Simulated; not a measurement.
Debugging a ranking of conformers of C4H9NO, SMILES C=NCCOC (Python API).

The script, `c4h9no_conformers.py`:
```python
"""Conformer energies of C4H9NO."""

import dft
from rdkit import Chem
from rdkit.Chem import AllChem

BASIS_SET = "6-31G*"
METHOD = "mp2"

rd = Chem.AddHs(Chem.MolFromSmiles("C=NCCOC"))
ids = list(AllChem.EmbedMultipleConfs(rd, numConfs=20, randomSeed=245, pruneRmsThresh=0.4))
field = [energy for _, energy in AllChem.MMFFOptimizeMoleculeConfs(rd)]
distinct = {round(e, 2): i for i, e in zip(ids, field)}
chosen = sorted(distinct.items())[:3]
found = []
for force_field, index in chosen:
    molecule = dft.Crystal.molecule()
    for atom, xyz in zip(rd.GetAtoms(), rd.GetConformer(index).GetPositions()):
        molecule = molecule.atom(atom.GetSymbol(), xyz.round(5).tolist())
    base = molecule.calculation()
    base = base.basis(gaussian=BASIS_SET)
    base = base.correlation(METHOD)
    found.append(base.run(threads=1, backend="cpu").report()["free_energy_ev"])
print("conformer   MMFF (kcal/mol)   this level (eV)")
for (force_field, index), e in zip(chosen, found):
    print(f"{index:9d} {force_field - chosen[0][0]:17.2f} {(e - min(found)):17.3f}")
```

```console
$ python c4h9no_conformers.py
Traceback (most recent call last):
  File "c4h9no_conformers.py", line 23, in <module>
    found.append(base.run(threads=1, backend="cpu").report()["free_energy_ev"])
                 ~~~~~~~~~~~~~~~~~~~~~~~~~~~~~~~~~~~~~~~~~^^
TypeError: 'dict' object is not callable
```

Find the fault and give the corrected script.

The fault: report is a dict, not a method. The correction:

```diff
--- before
+++ after
@@ -22,3 +22,3 @@
     base = base.correlation(METHOD)
-    found.append(base.run(threads=1, backend="cpu").report()["free_energy_ev"])
+    found.append(base.run(threads=1, backend="cpu").report["free_energy_ev"])
 print("conformer   MMFF (kcal/mol)   this level (eV)")
```

After the fix:

```console
$ python c4h9no_conformers.py
conformer   MMFF (kcal/mol)   this level (eV)
       10              0.00             0.000
       11              1.07             0.070
       12              2.42             0.069
```

The conformers keep their force-field geometries. Hardware and time: 7.8 s on 1 thread of Arm Neoverse V1, with other jobs on the host, peak memory 0.34 GiB.
